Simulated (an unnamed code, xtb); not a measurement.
Species: C$_{4}$H$_{6}$ (charge 0, singlet). SMILES: C1CC1=C
Coordinates optimised at B3LYP-D3(BJ)/def2-TZVP (unnamed code):
```xyz
10

C     -0.0001    -0.0010     0.3152
C     -0.0109    -0.7656    -0.9306
C      0.0114     0.7712    -0.9260
C     -0.0005    -0.0049     1.6307
H     -0.9288    -1.2554    -1.2350
H      0.8927    -1.2818    -1.2345
H      0.9296     1.2628    -1.2268
H     -0.8919     1.2893    -1.2273
H     -0.0141    -0.9321     2.1913
H      0.0127     0.9188     2.1969
```
Charge 0, spin multiplicity 1.

Harmonic wavenumbers from GFN2-xTB (xtb, at its own minimum), cm⁻¹: 306, 337, 620, 773, 820, 882, 935, 947, 1041, 1056, 1058, 1112, 1130, 1170, 1418, 1423, 1454, 1897, 3063, 3068, 3071, 3080, 3081, 3095.

Q: Give the harmonic wavenumbers at B3LYP-D3(BJ)/def2-TZVP (unnamed code, finite differences of forces, unscaled).

A: 294, 357, 621, 742, 756, 904, 926, 961, 1036, 1063, 1077, 1099, 1147, 1168, 1448, 1453, 1488, 1833, 3109, 3109, 3128, 3177, 3190, 3207 cm⁻¹. Zero-point energy 53.3 kcal/mol.

Q: From these and the geometry, give the ideal-gas thermochemistry at 298.15 K and 1 atm (rigid rotor, harmonic oscillator).

A: Point group C2v, rotational symmetry number 2. Rotational constants 19.6, 6.924, 5.488 GHz. S(trans) 37.89, S(rot) 22.21, S(vib) 4.31, S(elec, spin only) 0.00, S 64.4 cal/(mol K). H(298) - H(0) 3.27 kcal/mol; G - E(el) 37.4 kcal/mol.
